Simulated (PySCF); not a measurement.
Numbering as in the mapped SMILES `[CH2:1]1[O:2][CH2:3][O:4][CH2:5][O:6]1`; H(Xn) means a hydrogen on atom n.

GIAO PBE0/pcSseg-1 shifts (PySCF 2.14, gas phase, non-relativistic, equivalent atoms averaged), each against references optimised in the same way as the molecule (TMS, H2O).

On the GFN2-xTB geometry: C1/C3/C5 96.2, O2/O4/O6 102.3, H(C1)/H(C3)/H(C5) 5.23 ppm.

Q: What changes on the PBE0-D3(BJ)/def2-SVP geometry?

A: 
```json
{"atoms": "C1/C3/C5", "δ (ppm)": "94.1", "change": "-2.1"}
{"atoms": "O2/O4/O6", "δ (ppm)": "101.2", "change": "-1.1"}
{"atoms": "H(C1)/H(C3)/H(C5)", "δ (ppm)": "4.88", "change": "-0.35"}
```

Bonds between heavy atoms that differ most (equivalent bonds averaged): C1–O2 1.400 → 1.394 Å. Mean change of bonds to hydrogen: C–H +0.006 Å.

Time and hardware: of two timed runs behind this (PBE0/pcSseg-1 NMR shielding; inputs of 12 atoms), the shorter needed 9.4 s of wall time and the longer 12 s, on one thread (processor not recorded).
